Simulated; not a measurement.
## Hf2Pt3: from a trial structure to a relaxed crystal

Theory: DFT PBE, scalar-relativistic, plane waves, PAW. Cutoff 420 eV, Γ-centred k mesh, Gaussian smearing, no spin polarisation in the final step.

Hf2Pt3 was placed on the A-type sesquioxide structure type (P-3m1, No. 164), with Hf in place of La, Pt in place of O, at a guessed volume.

```
CELL_PARAMETERS angstrom
4.00817 0.00000 0.00000
-2.00408 3.47118 0.00000
0.00000 0.00000 6.23606
ATOMIC_POSITIONS crystal
Hf 0.33333 0.66667 0.24500
Hf 0.66667 0.33333 0.75500
Pt 0.00000 0.00000 0.00000
Pt 0.33333 0.66667 0.64500
Pt 0.66667 0.33333 0.35500
```

Cell and atoms relax at zero pressure; the relaxation can't lower the symmetry of the start. After a coarse first stage the cell is made exact in the group found at 0.06 Å.

Formation energies are uncorrected and refer to the elements' standard structures at the same level.

Question: Describe the relaxed structure.

Answer: It keeps P-3m1 (No. 164). Conventional cell: a = 4.575 Å, c = 5.568 Å. Around Hf lie 8 Pt at 2.70–2.88 Å; around Pt on Wyckoff site a (1 atom of the primitive cell) lie 6 Hf at 2.88 Å and 6 Pt at 3.13 Å; around Pt on Wyckoff site d (2 atoms of the primitive cell) lie 5 Hf at 2.70–2.81 Å, 3 Pt at 3.13 Å and 3 Pt at 3.45 Å.

Space group P-3m1 (No. 164). a = 4.575 Å, b = 4.575 Å, c = 5.568 Å, α = 90.00°, β = 90.00°, γ = 120.00°
```json
{"atom": "Hf", "site": "2d", "symmetry": "3m.", "x": "0.3333", "y": "0.6667", "z": "0.2044"}
{"atom": "Pt", "site": "1a", "symmetry": "-3m.", "x": "0.0000", "y": "0.0000", "z": "0.0000"}
{"atom": "Pt", "site": "2d", "symmetry": "3m.", "x": "0.3333", "y": "0.6667", "z": "0.6988"}
```

Question: What are its volume, energy, density and gap?

Answer: The volume per atom is 20.19 Å³ and the density is 15.50 g/cm³. The energy over the elements is -0.81 eV/atom and the gap on the 9×9×8 mesh is 0 eV (a metal).

The final run used a 9×9×8 mesh on its 5-atom cell and 0.10 eV smearing. The k mesh leaves about 4 meV/atom of noise in metals. Spin–orbit coupling is left out. A structure relaxed within its symmetry needn't be a true minimum.

Time and hardware: 5 timed runs behind this took 4.2 s to 2.5 min of wall time each (median 16 s), on one thread (processor not recorded). Among them: PBE single point, 7.7 s; PBE cell relaxation (2 runs), 2.1 to 2.5 min each. Each time covers all that its run computed. The program was a development build.
